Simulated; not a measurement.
Geometry (Å), basis aug-cc-pVDZ:
```xyz
6

C      0.00327     0.02138     0.11258
C      0.09532     0.42175     1.31948
C     -0.04989    -0.27326    -1.20304
H     -0.15282    -0.23863     2.15258
H      0.80620    -0.68175    -1.73348
H     -0.94564    -0.09885    -1.79324
```

Output of a run of the program:

```
Functional definition: HF
integrals: 0.12 GiB planned
969 factors; integrals over basis functions are off by at most 7.4e-4 eV
mean field: 0.21 GiB planned
mean field evaluation 1: about -3134.3093 eV, gradient 2.1e1 eV
mean field evaluation 2: about -3134.3096 eV, gradient 2.1e1 eV
mean field evaluation 4: about -3135.8969 eV, gradient 4.1e0 eV
mean field evaluation 8: about -3135.9711 eV, gradient 1.7e-1 eV
mean field evaluation 16: about -3135.9598 eV, gradient 1.1e0 eV
mean field -3135.97166070 eV, -115.2448328926 hartree, gradient 1.4e-6 eV, S^2 0.000000; 0 other end points of the search recorded, 0 dependent functions left out
3 core orbitals not correlated
reference -3135.97166070 eV, -115.2448328926 hartree; 8, 8 occupied and 85, 85 virtual orbitals, 969 factors
densities: 0.53 GiB planned
second order -11.48331771 eV of doubles, -0.00000000 eV of singles
coupled cluster: 0.36 GiB planned
cycle   1  -11.67663121 eV  change   -1.9e-1 eV  update   9.6e-2
cycle   2  -12.02910497 eV  change   -3.5e-1 eV  update   3.0e-2
cycle   3  -12.12384157 eV  change   -9.5e-2 eV  update   1.8e-2
cycle   4  -12.12076039 eV  change    3.1e-3 eV  update   5.7e-3
cycle   5  -12.11969853 eV  change    1.1e-3 eV  update   2.9e-3
cycle   6  -12.11966057 eV  change    3.8e-5 eV  update   1.2e-3
cycle   7  -12.11927892 eV  change    3.8e-4 eV  update   6.2e-4
cycle   8  -12.11917117 eV  change    1.1e-4 eV  update   2.9e-4
cycle   9  -12.11923710 eV  change   -6.6e-5 eV  update   1.3e-4
cycle  10  -12.11922241 eV  change    1.5e-5 eV  update   5.4e-5
cycle  11  -12.11920950 eV  change    1.3e-5 eV  update   2.5e-5
cycle  12  -12.11922847 eV  change   -1.9e-5 eV  update   1.1e-5
cycle  13  -12.11923275 eV  change   -4.3e-6 eV  update   4.0e-6
cycle  14  -12.11923681 eV  change   -4.1e-6 eV  update   1.9e-6
perturbative correction -0.58875837 eV, -0.0216364710 hartree
the calculation of the forces begins
Total energy: -3148.67965588 eV, -115.7118431018 hartree
Atom 0 at     0.003273     0.021379     0.112580 Å, force    -0.120266    -0.429602    -0.664828 eV/Å
Atom 1 at     0.095324     0.421752     1.319481 Å, force     0.268944     1.002562     1.895159 eV/Å
Atom 2 at    -0.049887    -0.273258    -1.203037 Å, force    -0.041410    -0.243245    -1.158792 eV/Å
Atom 3 at    -0.152825    -0.238631     2.152581 Å, force    -0.094617    -0.245508     0.379017 eV/Å
Atom 4 at     0.806205    -0.681752    -1.733484 Å, force     0.386241    -0.172724    -0.211888 eV/Å
Atom 5 at    -0.945643    -0.098852    -1.793239 Å, force    -0.398891     0.088517    -0.238669 eV/Å
Dipole moment:    -0.112881    -0.370741    -0.307162 e Å
```

Write an input that produces this run.

This is not unique; one that fits is 
Input:
```yaml
crystal:
  periodic: [false, false, false]
  atoms:
    - {symbol: C, position_ang: [0.00327342, 0.02137882, 0.11257968]}
    - {symbol: C, position_ang: [0.09532447, 0.42175209, 1.31948097]}
    - {symbol: C, position_ang: [-0.04988734, -0.27325839, -1.20303702]}
    - {symbol: H, position_ang: [-0.15282464, -0.23863109, 2.15258061]}
    - {symbol: H, position_ang: [0.80620451, -0.68175225, -1.73348371]}
    - {symbol: H, position_ang: [-0.94564319, -0.09885182, -1.79323865]}
basis:
  gaussian:
    orbitals: aug-cc-pVDZ
total_charge: -1
magnetization: {spin_polarized: false}
correlation: {method: ccsd_t, electrons: outside_noble_gas}
output: {forces: true}
```
